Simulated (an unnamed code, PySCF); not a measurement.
System: CH₂S, charge 0, multiplicity 1. 
Coordinates optimised at B3LYP-D3(BJ)/def2-TZVP (unnamed code):
```
C
H 1 1.0888
H 1 1.0888 2 115.51
S 1 1.6055 2 122.25 3 -180.00
```
Charge 0, spin multiplicity 1.
Unstable Hartree-Fock reference: C=S (CH2S).

Wanted: enthalpy of formation at 298 K (from the atomisation energy, B3LYP-D3(BJ)/def2-TZVP harmonic zero-point and thermal terms from PySCF, and the atoms' enthalpies of formation in the G2/97 table; no spin-orbit terms, and no core term in the frozen-core levels), in kcal/mol. Valence correlation only, unless marked. Open shells are spin-unrestricted. No spin-orbit coupling. Non-relativistic. FCI takes restricted orbitals. The coupled-cluster limit lacks core correlation, which all-electron functionals hold. Basis-set limits of correlation are two-point, X^-3; Hartree-Fock from the larger set. The bracket is a focal-point correction in the basis named.

| level | program | enthalpy of formation at 298 K (kcal/mol) | minus last row |
|---|---|---|---|
| HF/def2-QZVPPD | unnamed code | 128.0 | 99.6 |
| PBE-D4/def2-TZVPD | unnamed code + dftd4 | 19.6 | -8.8 |
| r2SCAN-D4/def2-TZVPD | unnamed code + dftd4 | 28.9 | 0.5 |
| B3LYP-D3(BJ)/def2-TZVPD | unnamed code + dftd3 | 28.7 | 0.3 |
| TPSSh/def2-TZVPD | PySCF | 28.3 | -0.1 |
| r2SCANh/def2-TZVPD | unnamed code | 32.0 | 3.6 |
| CAM-B3LYP-D3(BJ)/def2-TZVPD | unnamed code + dftd3 | 30.8 | 2.4 |
| LC-wPBE-D4/def2-TZVPD | unnamed code + dftd4 | 34.6 | 6.2 |
| B2PLYP-D4/def2-TZVPD | unnamed code + dftd4 | 32.3 | 3.9 |
| MP2/def2-QZVPPD | unnamed code | 27.5 | -0.9 |
| RI-MP2/cc-pV(T+d)Z | unnamed code | 33.9 | 5.5 |
| SCS-MP2/aug-cc-pV(T+d)Z | unnamed code | 32.5 | 4.1 |
| CCSD/def2-SVPD | unnamed code | 52.4 | 24.0 |
| CCSD/def2-TZVPPD | unnamed code | 44.1 | 15.7 |
| CCSD/CBS(aug-cc-pV(T+d)Z,aug-cc-pV(Q+d)Z) | unnamed code | 36.4 | 8.0 |
| FCI/STO-3G | unnamed code | 26.3 | -2.1 |
| RI-MP2/CBS(aug-cc-pV(T+d)Z,aug-cc-pV(Q+d)Z)+[CCSD(T)-MP2]/aug-cc-pV(D+d)Z | unnamed code | 27.9 | -0.5 |
| RI-MP2/CBS(cc-pV(T+d)Z,cc-pV(Q+d)Z)+[CCSD(T)-MP2]/cc-pV(D+d)Z | unnamed code | 27.0 | -1.4 |
| RI-MP2/CBS(def2-TZVPPD,def2-QZVPPD)+[CCSD(T)-MP2]/def2-TZVPPD | unnamed code | 28.6 | 0.2 |
| RI-MP2/CBS(cc-pV(T+d)Z,cc-pV(Q+d)Z)+[CCSD(T)-MP2]/cc-pV(Q+d)Z | unnamed code | 28.4 | 0.0 |
| CCSD(T)/CBS(aug-cc-pV(T+d)Z,aug-cc-pV(Q+d)Z) | unnamed code | 28.4 | 0.0 |
